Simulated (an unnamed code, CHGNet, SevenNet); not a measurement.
**1T (CdI2-type) PdTe₂: properties by level of theory**

```csv
level (code),lattice constant a (Å),lattice parameter c (Å)
CHGNet 0.3.0 (CHGNet),[?],5.280
SevenNet-0 (SevenNet),4.148,[?]
SevenNet-l3i5 (SevenNet),4.110,5.186
LDA (unnamed code),[?],[?]
PBE-D4 (unnamed code),[?],5.058
rVV10 (unnamed code),[?],5.288
```

Q: Complete the blanks.

A: 
- CHGNet 0.3.0 (CHGNet), lattice constant a (Å): 4.088
- SevenNet-0 (SevenNet), lattice parameter c (Å): 5.162
- LDA (unnamed code), lattice constant a (Å): 4.009
- LDA (unnamed code), lattice parameter c (Å): 5.037
- PBE-D4 (unnamed code), lattice constant a (Å): 4.053
- rVV10 (unnamed code), lattice constant a (Å): 4.137

Caveats: the cell comes from a level without a dispersion term, which matters for the spacing of layers, chains or molecules (LDA). The unnamed code's density-functional and Hartree–Fock values are scalar-relativistic unless marked +SOC, with PAW data made under PBE.

Static lattice: no zero-point or thermal effects.
